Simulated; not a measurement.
**fcc Pd**

Calculation: PBE (plane waves, PAW).

Settings: plane-wave cutoff 500 eV, 14×10×1 k mesh (along the axes of the cell as run), Fermi–Dirac smearing 0.1 eV, scalar-relativistic PAW data made under PBE.

Cell: relaxed at this level.

* **surface energy of the (310) face**: 1.65 J/m²
* **work function of the (310) face**: 4.88 eV

The slab of 20 atoms is relaxed and unreconstructed.

Cost on a shared machine: about 2.7 core-hours (a rough figure).
